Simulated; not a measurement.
Input file:

```yaml
crystal:
  periodic: [false, false, false]
  atoms:
    - {symbol: B, position_ang: [0.000000, 0.000000, 2.524696]}
    - {symbol: C, position_ang: [0.000000, 0.000000, -0.188869]}
    - {symbol: H, position_ang: [0.000000, 0.000000, -2.335827]}
basis:
  gaussian: {orbitals: 6-31G}
magnetization: {spin_polarized: false, initial_magnetization: 2}
correlation: {method: ccsdt_q, electrons: all}
scf: {lower_state_search: full}
```

```sh
$ dft run in.yaml --threads 1 --pin off --events-out ev --progress --plain --max-ram 2393MiB
```

The program prints:

```
445 factors; integrals over basis functions are off by at most 1.2e-7 eV
mean field evaluation 1: about -1702.0842 eV, gradient 1.3e1 eV
mean field evaluation 2: about -1702.0843 eV, gradient 1.3e1 eV
mean field evaluation 4: about -1703.1129 eV, gradient 1.0e1 eV
mean field evaluation 8: about -1703.7842 eV, gradient 1.0e0 eV
mean field evaluation 16: about -1703.8033 eV, gradient 2.1e-4 eV
mean field evaluation 32: about -1703.7942 eV, gradient 1.0e0 eV
mean field evaluation 64: about -1704.3372 eV, gradient 1.8e-6 eV
mean field evaluation 96: about -1701.5617 eV, gradient 6.9e0 eV
mean field evaluation 128: about -1704.2381 eV, gradient 1.5e-1 eV
mean field evaluation 160: about -1702.4769 eV, gradient 1.0e0 eV
...
mean field -1704.33716545 eV, -62.6332355890 hartree, gradient 1.8e-6 eV, S^2 2.000000; 32 other end points of the search recorded, 0 dependent functions left out
...
determinant -1704.33716545 eV, -62.6332355890 hartree, with singles and doubles -1708.86776154 eV, -62.7997319244 hartree
determinant -1704.28031814 eV, -62.6311464888 hartree, with singles and doubles -1708.47128596 eV, -62.7851617154 hartree
determinant -1704.21870596 eV, -62.6288822833 hartree, with singles and doubles -1708.65366812 eV, -62.7918641365 hartree
determinant -1704.21870596 eV, -62.6288822833 hartree, with singles and doubles -1708.65367011 eV, -62.7918642093 hartree
determinant -1704.08497810 eV, -62.6239678749 hartree, with singles and doubles -1708.49138237 eV, -62.7859002450 hartree
determinant -1703.84501935 eV, -62.6151495534 hartree, with singles and doubles -1708.57618164 eV, -62.7890165606 hartree
determinant -1703.80331543 eV, -62.6136169628 hartree, with singles and doubles -1708.92535932 eV, -62.8018486037 hartree
determinant -1703.70632386 eV, -62.6100525882 hartree, with singles and doubles -1706.84720194 eV, -62.7254777286 hartree
determinant -1703.57592458 eV, -62.6052605032 hartree, with singles and doubles -1708.61749257 eV, -62.7905347095 hartree
determinant -1703.55502805 eV, -62.6044925699 hartree, with singles and doubles -1706.55084697 eV, -62.7145868846 hartree
determinant -1703.39408855 eV, -62.5985781524 hartree, with singles and doubles -1706.35193488 eV, -62.7072769999 hartree
determinant -1703.37196302 eV, -62.5977650541 hartree, with singles and doubles -1706.23801911 eV, -62.7030906725 hartree
determinant -1702.38495558 eV, -62.5614931994 hartree, with singles and doubles -1707.41892536 eV, -62.7464881767 hartree
determinant -1702.32514955 eV, -62.5592953685 hartree, with singles and doubles -1705.41169300 eV, -62.6727237483 hartree
determinant -1704.33716545 eV, -62.6332355890 hartree, with singles and doubles -1708.92225638 eV, -62.8017345728 hartree
determinant -1704.28031814 eV, -62.6311464888 hartree, with singles and doubles -1708.56615310 eV, -62.7886480186 hartree
determinant -1704.21870596 eV, -62.6288822833 hartree, with singles and doubles -1708.66212543 eV, -62.7921749366 hartree
determinant -1704.21870596 eV, -62.6288822833 hartree, with singles and doubles -1708.66212551 eV, -62.7921749396 hartree
determinant -1704.08497810 eV, -62.6239678749 hartree, with singles and doubles -1708.57434627 eV, -62.7889491120 hartree
determinant -1703.84501935 eV, -62.6151495534 hartree, with singles and doubles -1708.58507281 eV, -62.7893433051 hartree
determinant -1703.80331543 eV, -62.6136169628 hartree, with singles and doubles -1708.92492868 eV, -62.8018327780 hartree
determinant -1703.57592458 eV, -62.6052605032 hartree, with singles and doubles -1708.76072298 eV, -62.7957983299 hartree
determinant -1703.80331543 eV, -62.6136169628 hartree, with singles and doubles -1708.92535870 eV, -62.8018485808 hartree
determinant -1703.80331543 eV, -62.6136169628 hartree, with singles and doubles -1708.92489546 eV, -62.8018315573 hartree
unrestricted determinant -1706.31648245 eV, -62.7059741474 hartree, S^2 2.9903
reference -1703.80331543 eV, -62.6136169628 hartree; 7, 5 occupied and 13, 15 virtual orbitals, 445 factors
second order -3.24717904 eV of doubles, -0.09213429 eV of singles
...
cycle  39  -5.59952531 eV  change   -2.3e-6 eV  update   7.5e-6
cycle  40  -5.59953123 eV  change   -5.9e-6 eV  update   5.0e-6
cycle  41  -5.59953863 eV  change   -7.4e-6 eV  update   3.5e-6
cycle  42  -5.59954160 eV  change   -3.0e-6 eV  update   2.6e-6
cycle  43  -5.59954131 eV  change    2.9e-7 eV  update   2.0e-6
cycle  44  -5.59953805 eV  change    3.3e-6 eV  update   1.5e-6
cycle  45  -5.59953566 eV  change    2.4e-6 eV  update   1.2e-6
cycle  46  -5.59953415 eV  change    1.5e-6 eV  update   7.0e-7
cycle  47  -5.59953398 eV  change    1.7e-7 eV  update   5.6e-7
cycle  48  -5.59953444 eV  change   -4.6e-7 eV  update   4.2e-7
perturbative correction -0.22823597 eV, -0.0083875173 hartree
WARN: these amplitudes may be one of several solutions (largest doubles amplitude 0.41, level shift 2.44 eV)
Total energy: -1709.63108585 eV, -62.8277835755 hartree
```

The T1 diagnostic is 0.110.

Ran on 1 thread of Arm Neoverse V2, shared host: 12 s wall, 0.17 GiB peak host memory.
